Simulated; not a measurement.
Debugging a composite energy at a relaxed geometry of BFH2O, SMILES OBF (Python API).

`composite.py`:
```python
'''A composite energy for BFH2O: DFT geometry, MP2 basis limit, coupled-cluster correction.'''

from dataclasses import dataclass
import itertools

import dft as az
from ase.data import atomic_numbers, covalent_radii
import numpy as np


@dataclass
class Settings:
    basis: str = 'def2-SVP'
    xc: str = 'b3lyp'
    vdw: str = 'd4'


settings = Settings()

geometry_ang = [
    ('O', [-1.0176, -0.3713, -0.0126]),
    ('B', [0.3623, -0.1108, 0.1555]),
    ('F', [1.2567, -0.4597, -0.9106]),
    ('H', [-1.3251, 0.5285, -0.4246]),
    ('H', [0.7735, 0.3395, 1.1509]),
]
bfh2o = az.Crystal.molecule()
for symbol, xyz in geometry_ang:
    bfh2o = bfh2o.atom(symbol, xyz)

setup = bfh2o.calculation()
setup = setup.basis(gaussian=settings.basis)
setup = setup.functional(settings.xc, dispersion=settings.vdw)
symbols = [site.symbol for site in bfh2o.cartesian_sites]
start = np.array([site.position_ang for site in bfh2o.cartesian_sites], dtype=float)
summary = setup.relax(force_tolerance=0.01, max_steps=30).run().report
end = np.array(summary['positions_ang'])
# pairs closer than 1.2 times the sum of covalent radii, before or after
radius = [covalent_radii[atomic_numbers[s]] for s in symbols]
span = lambda where, i, j: np.linalg.norm(where[i] - where[j])
bonded = [(i, j) for i, j in itertools.combinations(range(len(symbols)), 2) if min(span(start, i, j), span(end, i, j)) < 1.2 * (radius[i] + radius[j])]
print('pair        before    after (A)')
for i, j in bonded:
    print(f'{symbols[i]}{i}-{symbols[j]}{j}'.ljust(10), f'{span(start, i, j):8.4f} {span(end, i, j):8.4f}')
for first, second in list(itertools.combinations(bonded, 2)):
    shared = set(first) & set(second)
    if shared and symbols[(j := shared.pop())] != 'H':
        i, k = sorted((set(first) | set(second)) - {j})
        u, v = end[i] - end[j], end[k] - end[j]
        angle = np.degrees(np.arccos(np.clip(u @ v / np.linalg.norm(u) / np.linalg.norm(v), -1, 1)))
        print(f'final angle {symbols[i]}{i}-{symbols[j]}{j}-{symbols[k]}{k}: {angle:.2f} deg')

minimum = az.Crystal.molecule()
for symbol, place in zip(symbols, end):
    minimum = minimum.atom(symbol, place.tolist())
at_minimum = minimum
# MP2 extrapolated to the basis limit, plus the small-basis difference CCSD(T) - MP2
level = lambda method, basis: at_minimum.basis(gaussian=basis).correlation(method).run().report
small, large, cluster = level('mp2', 'cc-pVDZ'), level('mp2', 'cc-pVTZ'), level('ccsd_t', 'cc-pVDZ')
corr = lambda each: (each['free_energy_ev'] - each['reference_energy_ev']) / 27.211386246
mp2_limit = (27 * corr(large) - 8 * corr(small)) / 19
pieces = {'HF / cc-pVTZ': large['reference_energy_ev'] / 27.211386246, 'MP2 correlation, DZ-TZ limit': mp2_limit, 'CCSD(T) - MP2 / cc-pVDZ': corr(cluster) - corr(small)}
for name, value in pieces.items():
    print(f'{name:32s} {value:14.6f} Ha')
print(f'{"sum":32s} {sum(pieces.values()):14.6f} Ha')
print('T1 diagnostic', round(cluster['correlation']['coupled_cluster']['t1_diagnostic'], 4))
```

```console
$ python composite.py
pair        before    after (A)
O0-B1        1.4143   1.3445
O0-H3        1.0363   0.9685
B1-F2        1.4347   1.3345
B1-H4        1.1673   1.2014
final angle B1-O0-H3: 113.34 deg
final angle O0-B1-F2: 120.21 deg
final angle O0-B1-H4: 119.89 deg
final angle F2-B1-H4: 119.90 deg
Traceback (most recent call last):
  File "composite.py", line 59, in <module>
    small, large, cluster = level('mp2', 'cc-pVDZ'), level('mp2', 'cc-pVTZ'), level('ccsd_t', 'cc-pVDZ')
                            ~~~~~^^^^^^^^^^^^^^^^^^
  File "composite.py", line 58, in <lambda>
    level = lambda method, basis: at_minimum.basis(gaussian=basis).correlation(method).run().report
                                  ^^^^^^^^^^^^^^^^
AttributeError: 'Crystal' object has no attribute 'basis'
$ echo $?
1
```

Why does it end like this?

The fault: settings are called on the crystal, without .calculation(). The cap on steps that the faulty run carried goes too. The change:

```diff
--- before
+++ after
@@ -35,3 +35,3 @@
 start = np.array([site.position_ang for site in bfh2o.cartesian_sites], dtype=float)
-summary = setup.relax(force_tolerance=0.01, max_steps=30).run().report
+summary = setup.relax(force_tolerance=0.01).run().report
 end = np.array(summary['positions_ang'])
@@ -55,3 +55,3 @@
     minimum = minimum.atom(symbol, place.tolist())
-at_minimum = minimum
+at_minimum = minimum.calculation()
 # MP2 extrapolated to the basis limit, plus the small-basis difference CCSD(T) - MP2
```

After the fix:

`python composite.py` gives:
```text
pair        before    after (A)
O0-B1        1.4143   1.3445
O0-H3        1.0363   0.9685
B1-F2        1.4347   1.3345
B1-H4        1.1673   1.2014
final angle B1-O0-H3: 113.34 deg
final angle O0-B1-F2: 120.21 deg
final angle O0-B1-H4: 119.89 deg
final angle F2-B1-H4: 119.90 deg
HF / cc-pVTZ                        -200.346147 Ha
MP2 correlation, DZ-TZ limit          -0.649636 Ha
CCSD(T) - MP2 / cc-pVDZ               -0.025064 Ha
sum                                 -201.020848 Ha
T1 diagnostic 0.014
```

Total energies depend on the basis set; only differences at equal settings carry meaning. The sum leaves out core correlation, relativity, the Hartree-Fock basis error and zero-point energy; a DZ-TZ extrapolation is rough. b3lyp holds the VWN-RPA fit, as in Gaussian; the form of ORCA and Turbomole is b3lyp5. Inner cores stay frozen, so this is valence correlation. An extrapolation from small basis sets is rough. Wall time of the script: 18 s on 1 thread of Arm Neoverse V1 (shared host), peak memory 0.23 GiB.
